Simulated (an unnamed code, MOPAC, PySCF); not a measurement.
System: C$_{2}$H$_{5}$O$_{2}$, net charge 1, singlet state. SMILES: CC(O)=[OH+]
Geometry from a B3LYP-D3(BJ)/def2-TZVP (unnamed code) optimisation:
```xyz
9

C     -0.0489     0.0282     0.0103
O      0.0907     1.2731    -0.2774
O     -1.2315    -0.3731     0.2668
H     -1.9113     0.3294     0.2057
C      1.0544    -0.9470     0.0370
H      1.9333    -0.5188     0.5220
H      0.7422    -1.8592     0.5382
H      1.3220    -1.1849    -0.9995
H      1.0067     1.5460    -0.4657
```
Charge +1, spin multiplicity 1.

Unscaled harmonic wavenumbers (cm⁻¹) in rising order, each level at the stationary point that it reaches from this structure (no distance between atoms moves by over 0.3 Å); the order of modes can differ between levels, and a negative number is imaginary. B3LYP-D3(BJ)/def2-TZVP (PySCF, at the structure above): 42, 435, 547, 569, 629, 757, 895, 1037, 1068, 1183, 1207, 1395, 1436, 1468, 1555, 1639, 3030, 3101, 3168, 3620, 3689.

AM1 (MOPAC): 33, 397, 500, 543, 595, 686, 1032, 1051, 1070, 1306, 1316, 1327, 1366, 1391, 1756, 1770, 2983, 3009, 3097, 3200, 3268. Zero-point energy 45.3 against 46.4 kcal/mol; where all levels lie over 400 cm⁻¹, the wavenumbers are on average 0.992 times those of B3LYP-D3(BJ)/def2-TZVP.

HF/3-21G (unnamed code): 60, 438, 581, 603, 691, 819, 892, 1151, 1192, 1217, 1240, 1567, 1592, 1622, 1623, 1763, 3197, 3257, 3344, 3737, 3803. Zero-point energy 49.2 against 46.4 kcal/mol; where all levels lie over 400 cm⁻¹, the wavenumbers are on average 1.066 times those of B3LYP-D3(BJ)/def2-TZVP.

HF/6-31G* (unnamed code): 41, 457, 581, 609, 679, 805, 940, 1140, 1180, 1291, 1323, 1546, 1569, 1606, 1715, 1805, 3215, 3304, 3357, 3918, 3981. Zero-point energy 50.1 against 46.4 kcal/mol; where all levels lie over 400 cm⁻¹, the wavenumbers are on average 1.082 times those of B3LYP-D3(BJ)/def2-TZVP.
